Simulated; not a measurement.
Stretching the N1–H2 bond and 2 like it together in NH3 (SMILES N) (multiplicity 1 held, fragments rigid). Energies count from the point at 1.014 Å.
Geometry at that point (charge 0, multiplicity 1):
```xyz
4

N      0.000    -0.001     0.112
H     -0.586    -0.737    -0.265
H     -0.349     0.878    -0.252
H      0.932    -0.134    -0.265
```

Restricted levels (R-, RO-) in cc, def2 and unpolarised 6-31G sets keep to the state of the molecule at rest. U- levels take the lowest unrestricted solution at each point, which mixes spins at long bonds. Curves can end on different states.

Frozen-core correlation.

Programs: an electronic-structure code (Gaussian orbitals). Values without a source in brackets are computed.

### Question
One of these levels gives 366.3 kJ/mol for the energy at R = 3.243 Å. Which one is it?
A. R-CCSD/6-31G
B. U-SCS-MP2/6-31G
C. R-HF/6-31G
D. R-SCS-MP2/6-31G

### Answer
A, R-CCSD/6-31G. The others give 2517.4 (R-HF/6-31G), 816.2 (R-SCS-MP2/6-31G), 991.3 (U-SCS-MP2/6-31G). With three bonds stretched this far, CCSD on a closed-shell reference breaks down and ends far below the unrestricted value: its 366.3 kJ/mol is a failure of the method, not the true energy of breaking the bonds.

Doubts at one or more of the structures used: a restricted determinant that unrestricted orbitals would lower (R-HF/6-31G, R-SCS-MP2/6-31G, R-CCSD/6-31G); a spin-contaminated determinant (U-SCS-MP2/6-31G); other coupled-cluster roots lie near (R-CCSD/6-31G); T1 above 0.05 (R-CCSD/6-31G).

The program is an electronic-structure code.
